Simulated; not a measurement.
**Cubic perovskite KTaO₃: cohesive energy by level of theory**

No measured value is used here.

```json
[
 {"level (code)": "PBE", "value (eV/atom)": "6.33", "cell (Å³/atom)": "13.04"},
 {"level (code)": "PBEsol-D3(BJ)", "value (eV/atom)": "…", "cell (Å³/atom)": "12.47"},
 {"level (code)": "r²SCAN+rVV10", "value (eV/atom)": "6.55", "cell (Å³/atom)": "12.62"},
 {"level (code)": "HSE06", "value (eV/atom)": "6.06", "cell (Å³/atom)": "12.67"},
 {"level (code)": "Hartree–Fock", "value (eV/atom)": "4.11", "cell (Å³/atom)": "12.72"}
]
```

What belongs in the gaps?


- PBEsol-D3(BJ), value (eV/atom): 6.98

Free atoms are spin-polarised, in the lowest state found; at levels without +SOC their spin–orbit coupling is left out.  Density-functional levels without +SOC have no spin–orbit coupling, which shifts binding energies of heavy elements. HSE06, Hartree–Fock: the free atom's electronic state is in doubt. Each level is taken at its own relaxed cell. Cutoffs and k meshes differ between the levels. The program's density-functional and Hartree–Fock values are scalar-relativistic unless marked +SOC, with PAW data made under PBE.
